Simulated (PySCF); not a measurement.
Gas-phase reaction: 6 F + C4H2 = 2 C2HF3

Computed with PySCF and rigid-rotor harmonic-oscillator thermochemistry at 1 bar. † marks an energy on the PBE0/def2-TZVP geometry and frequencies; other levels use their own. MP2 and CCSD(T) freeze the core. 6-31G* has spherical d functions here. Open shells (unrestricted): F (multiplicity 2, electronic degeneracy 6); the rest are closed-shell singlets. Spin-orbit splitting is ignored; it lowers the true energy and changes the entropy of F. MP2 isn't extrapolated to the basis-set limit; its ΔH°(298 K) is -1906.9 kJ in def2-SVP and -1984.5 kJ in def2-TZVPP. CCSD(T) isn't extrapolated to the basis-set limit; its ΔH°(298 K) is -1810.9 kJ in def2-SVP and -1875.9 kJ in def2-TZVPP. The harmonic model lacks anharmonicity and excited electronic states, which grow with temperature; levels with a mode under 35 cm⁻¹ are left out.

```json
[
 {"level": "BLYP/def2-TZVP†", "ΔE electronic, kJ": "-1997", "ΔH°(298 K), kJ": "-1963", "ΔS°(298 K), J/K": "-626", "ΔG°(600 K), kJ": "-1581"},
 {"level": "CCSD(T)/def2-SVP†", "ΔE electronic, kJ": "-1845", "ΔH°(298 K), kJ": "-1811", "ΔS°(298 K), J/K": "-626", "ΔG°(600 K), kJ": "-1429"},
 {"level": "HF/6-31G*", "ΔE electronic, kJ": "-1205", "ΔH°(298 K), kJ": "-1168", "ΔS°(298 K), J/K": "-625", "ΔG°(600 K), kJ": "-787"},
 {"level": "HF/def2-TZVP†", "ΔE electronic, kJ": "-1202", "ΔH°(298 K), kJ": "-1167", "ΔS°(298 K), J/K": "-626", "ΔG°(600 K), kJ": "-786"},
 {"level": "MP2/def2-TZVPP†", "ΔE electronic, kJ": "-2019", "ΔH°(298 K), kJ": "-1984", "ΔS°(298 K), J/K": "-626", "ΔG°(600 K), kJ": "-1603"},
 {"level": "PBE0/def2-SVP†", "ΔE electronic, kJ": "-2060", "ΔH°(298 K), kJ": "-2026", "ΔS°(298 K), J/K": "-626", "ΔG°(600 K), kJ": "-1644"},
 {"level": "LDA/def2-TZVP†", "ΔE electronic, kJ": "-2616", "ΔH°(298 K), kJ": "-2582", "ΔS°(298 K), J/K": "-626", "ΔG°(600 K), kJ": "-2200"},
 {"level": "ωB97M-V/def2-TZVP†", "ΔE electronic, kJ": "-2005", "ΔH°(298 K), kJ": "-1971", "ΔS°(298 K), J/K": "-626", "ΔG°(600 K), kJ": "-1589"},
 {"level": "ωB97X-V/def2-TZVP†", "ΔE electronic, kJ": "-2020", "ΔH°(298 K), kJ": "-1986", "ΔS°(298 K), J/K": "-626", "ΔG°(600 K), kJ": "-1605"}
]
```
ΔH° is lowest at LDA/def2-TZVP† and highest at HF/def2-TZVP†. No reference value is set beside these.
